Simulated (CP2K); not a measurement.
# C4H10S2 (diethyl disulfide): GFN2-xTB

Aim: the energy difference between two shapes of C4H10S2 (diethyl disulfide) at GFN2-xTB, from 2 runs. 

The calculation is run with CP2K 2026.2.

1 further run of the same task is left out (it didn't finish).

## Step 1: Starting point

The species is C4H10S2 (16 atoms), meant as a singlet with charge 0. As SMILES, `CCSSCC`. Geometry: relaxed at GFN2-xTB. This is one conformer, not always the lowest.

Bond lengths: C1–C2 1.513 Å, C2–S3 1.837 Å, S3–S4 2.025 Å, S4–C5 1.837 Å, C5–C6 1.513 Å, C1–H7 1.088 Å, C1–H8 1.088 Å, C1–H9 1.087 Å, C2–H10 1.090 Å, C2–H11 1.089 Å, C5–H12 1.090 Å, C5–H13 1.088 Å, C6–H14 1.087 Å, C6–H15 1.088 Å, C6–H16 1.088 Å. Some angles: C1–C2–S3 111.8°, C2–S3–S4 102.5°, S3–S4–C5 102.5°, S4–C5–C6 111.8°, C1–C2–H10 111.7°, C1–C2–H11 111.8°, S3–C2–H10 107.7°, S3–C2–H11 104.2°, C2–C1–H7 110.1°, C2–C1–H8 110.3°.

## Step 2: Energy and forces at GFN2-xTB

Contents of qs.inp:

```
&GLOBAL
 PROJECT qs
 RUN_TYPE ENERGY_FORCE
 PRINT_LEVEL MEDIUM
&END

&FORCE_EVAL
 METHOD Quickstep
 &DFT
  &QS
   METHOD XTB
   EPS_DEFAULT 1.0E-10
   &XTB
    GFN_TYPE TBLITE
    &TBLITE
     METHOD GFN2
    &END
    CHECK_ATOMIC_CHARGES F
   &END
  &END
  &POISSON
   PERIODIC NONE
   POISSON_SOLVER ANALYTIC
  &END
  &SCF
   SCF_GUESS ATOMIC
   EPS_SCF 1.0E-07
   MAX_SCF 150
   ADDED_MOS 8
   &DIAGONALIZATION
    ALGORITHM STANDARD
   &END
   &MIXING
    METHOD DIRECT_P_MIXING
    ALPHA 0.4
   &END
   &SMEAR ON
    METHOD FERMI_DIRAC
    ELECTRONIC_TEMPERATURE [K] 300
   &END
  &END
  &PRINT
   &MOMENTS
    PERIODIC F
    REFERENCE COM
    MAX_MOMENT 1
   &END
   &MO ON
    ENERGIES T
    OCCUPATION_NUMBERS T
    NDIGITS 6
    &EACH
     QS_SCF 0
    &END
    ADD_LAST NUMERIC
   &END
   &HIRSHFELD OFF
   &END
  &END
 &END
 &SUBSYS
  &CELL
   ABC 14.7 16.2 13.7
   PERIODIC NONE
  &END
  &COORD
   C      6.434150    10.450470     6.067895
   C      6.002830     9.081180     6.545825
   S      7.022590     7.746720     5.802295
   S      8.846810     8.084770     6.614785
   C      8.806480     7.046450     8.129135
   C      8.771920     5.570210     7.797995
   H      5.807540    11.218210     6.517415
   H      7.469530    10.638310     6.345085
   H      6.349010    10.516940     4.985855
   H      6.076540     8.990050     7.629375
   H      4.986550     8.845080     6.234645
   H      7.937860     7.348930     8.714145
   H      9.713450     7.320610     8.664815
   H      9.646500     5.291840     7.214905
   H      8.757350     4.981790     8.713405
   H      7.881280     5.334980     7.218185
  &END
 &END
 &PRINT
  &FORCES ON
  &END
 &END
&END
```

On the command line:

```bash
$ OMP_NUM_THREADS=1 cp2k.psmp -i qs.inp -o qs.out
```

The log of the run (excerpt; [...] marks lines left out):

```text
CP2K| version string:                                       CP2K version 2026.2
[...]
 GLOBAL| Method name                                                        CP2K
[...]
 GLOBAL| Run type                                                   ENERGY_FORCE
[...]
                             - Atoms:                                         16
[...]
                             - Spherical basis functions:                     44
[...]
 Number of electrons:                                                         38
[...]
  *** SCF run converged in    13 steps ***
[...]
  Fermi energy:                                                -0.26960097343951
[...]
 TB_DIPOLE| Moment [Debye]         -0.65560452       0.18556672       1.40478050
 TB_DIPOLE| Derivative [a.u.]       0.00000000       0.00000000       0.00000000
[...]
 ENERGY| Total FORCE_EVAL ( QS ) energy [hartree]            -20.171729914926118
 FORCES| Atomic forces [hartree/bohr]
 FORCES|   Atom     x               y               z               |f|
 FORCES|      1 -3.09327025E-04  7.85949823E-05 -2.45531555E-04   4.02673719E-04
 FORCES|      2  5.50051738E-05 -1.41890028E-04  1.54781592E-04   2.17061490E-04
 FORCES|      3 -9.29650439E-05  5.46641820E-05  1.39571585E-05   1.08744997E-04
 FORCES|      4  6.83358841E-05 -4.21830046E-05  4.38857343E-05   9.15158817E-05
 FORCES|      5 -3.50984352E-04  4.02946216E-05 -8.09764309E-05   3.62451175E-04
 FORCES|      6  1.19890726E-05 -7.29131997E-05  9.48739595E-05   1.20254483E-04
 FORCES|      7 -6.14501907E-06  7.57982616E-06  9.74665269E-05   9.79537589E-05
 FORCES|      8  3.67311138E-04  6.48376775E-05  8.54978757E-05   3.82663407E-04
 FORCES|      9 -1.44971736E-05  5.69113911E-05 -1.31663048E-04   1.44167377E-04
 FORCES|     10  1.55667228E-05 -6.07619606E-05  9.86403948E-05   1.16894252E-04
 FORCES|     11 -4.88077690E-05 -6.27020309E-05 -1.00952758E-04   1.28472574E-04
 FORCES|     12  8.96384272E-05  2.77254735E-05  5.28057343E-05   1.07667057E-04
 FORCES|     13  2.44752197E-04  6.02830651E-05  8.92813789E-05   2.67411388E-04
[...]
```

Run time: 0.28 s. Hardware: 1 thread of Arm Neoverse V1, shared host.

## Step 3: The distorted shape at the same level

Contents of molecule.inp:

```
&GLOBAL
    PROJECT_NAME molecule
    RUN_TYPE ENERGY_FORCE
    PRINT_LEVEL MEDIUM
&END

&FORCE_EVAL
    METHOD QUICKSTEP
    &DFT
        &QS
            METHOD XTB
            EPS_DEFAULT 1.0E-10
            &XTB
                GFN_TYPE TBLITE
                &TBLITE
                    METHOD GFN2
                &END
                CHECK_ATOMIC_CHARGES F
            &END
        &END
        &POISSON
            PERIODIC NONE
            POISSON_SOLVER ANALYTIC
        &END
        &SCF
            SCF_GUESS ATOMIC
            EPS_SCF 1.0E-07
            MAX_SCF 150
            ADDED_MOS 8
            &DIAGONALIZATION
                ALGORITHM STANDARD
            &END
            &MIXING
                METHOD DIRECT_P_MIXING
                ALPHA 0.4
            &END
            &SMEAR ON
                METHOD FERMI_DIRAC
                ELECTRONIC_TEMPERATURE [K] 300
            &END
        &END
        &PRINT
            &MOMENTS
                PERIODIC F
                REFERENCE COM
                MAX_MOMENT 1
            &END
            &MO ON
                ENERGIES T
                OCCUPATION_NUMBERS T
                NDIGITS 6
                &EACH
                    QS_SCF 0
                &END
                ADD_LAST NUMERIC
            &END
            &HIRSHFELD OFF
            &END
        &END
    &END
    &SUBSYS
        &CELL
            ABC 14.7 16.3 13.8
            PERIODIC NONE
        &END
        &COORD
            C      6.468606    10.682254     6.066452
            C      5.926756     9.173504     6.561709
            S      7.078332     7.828738     5.861376
            S      8.904304     8.186692     6.592543
            C      8.921737     7.057308     8.127316
            C      8.719562     5.492634     7.904826
            H      5.800866    11.277508     6.557757
            H      7.380844    10.734712     6.404851
            H      6.378824    10.559018     5.022030
            H      6.126955     9.189414     7.700994
            H      5.012830     8.951650     6.245803
            H      7.889694     7.422207     8.590256
            H      9.687170     7.378882     8.717490
            H      9.684258     5.315594     7.239806
            H      8.809153     5.022492     8.777970
            H      7.977683     5.486041     7.230663
        &END
    &END
    &PRINT
        &FORCES ON
        &END
    &END
&END
```

On the command line:

```bash
$ OMP_NUM_THREADS=1 cp2k.psmp molecule.inp > molecule.out
```

The log of the run (excerpt; [...] marks lines left out):

```text
CP2K| version string:                                       CP2K version 2026.2
[...]
 GLOBAL| Method name                                                        CP2K
[...]
 GLOBAL| Run type                                                   ENERGY_FORCE
[...]
                             - Atoms:                                         16
[...]
                             - Spherical basis functions:                     44
[...]
 Number of electrons:                                                         38
[...]
  *** SCF run converged in    15 steps ***
[...]
  Fermi energy:                                                -0.26760946743092
[...]
 TB_DIPOLE| Moment [Debye]         -0.75582416       0.09676676       1.31958255
 TB_DIPOLE| Derivative [a.u.]       0.00000000       0.00000000       0.00000000
[...]
 ENERGY| Total FORCE_EVAL ( QS ) energy [hartree]            -20.089538745877128
 FORCES| Atomic forces [hartree/bohr]
 FORCES|   Atom     x               y               z               |f|
 FORCES|      1 -8.34775052E-02 -1.04482411E-01 -1.66494998E-02   1.34767481E-01
 FORCES|      2  1.18358514E-01  4.96082113E-02  4.27323342E-02   1.35261838E-01
 FORCES|      3 -1.84424662E-02  1.06947081E-02 -2.58325839E-04   2.13206021E-02
 FORCES|      4  7.75412785E-03 -1.64907276E-02  1.37036326E-02   2.28004418E-02
 FORCES|      5 -9.93670318E-02 -6.85707636E-03 -1.35092696E-02   1.00515307E-01
 FORCES|      6  1.11008759E-01  9.22993727E-02 -6.42321270E-02   1.58012294E-01
 FORCES|      7 -2.91616664E-02  3.82555761E-02  1.23904282E-02   4.96730772E-02
 FORCES|      8  9.30528983E-02  1.17347729E-02  2.88962203E-02   9.81404011E-02
 FORCES|      9 -1.74708334E-04  1.50036810E-02 -2.02721178E-02   2.52210175E-02
 FORCES|     10 -1.53569241E-02 -7.38981526E-03 -3.20912175E-02   3.63358050E-02
 FORCES|     11 -6.65706489E-02 -1.56727234E-02 -1.88702422E-02   7.09462585E-02
 FORCES|     12  3.77157284E-02 -1.07643362E-02 -6.53570952E-03   3.97625779E-02
 FORCES|     13  3.86991173E-02  1.01357639E-02  2.52253953E-02   4.72935086E-02
[...]
```

It took 0.3 s on 1 thread of Arm Neoverse V1, shared host.

## Step 4: Outcome

At GFN2-xTB:

| quantity | value |
| --- | --- |
| first shape: total energy | -20.17173 Eh |
| first shape: dipole moment (from atomic charges alone) | 1.56 D |
| first shape: HOMO energy | -10.15 eV |
| first shape: LUMO energy | -6.46 eV |
| first shape: HOMO–LUMO gap | 3.69 eV |
| first shape: largest force on an atom | 0.021 eV/Å |
| distorted shape: total energy | -20.08954 Eh |
| distorted shape: dipole moment (from atomic charges alone) | 1.52 D |
| distorted shape: HOMO energy | -10.12 eV |
| distorted shape: LUMO energy | -6.40 eV |
| distorted shape: HOMO–LUMO gap | 3.71 eV |
| distorted shape: largest force on an atom | 8.125 eV/Å |
| energy change with the atoms displaced | 2.237 eV |

In words: With the atoms displaced the energy rises by 2.24 eV (216 kJ/mol). The dipole (first shape) comes from point charges on the atoms alone, without atomic dipoles, so it is partial. The dipole (distorted shape) comes from point charges on the atoms alone, without atomic dipoles, so it is partial.
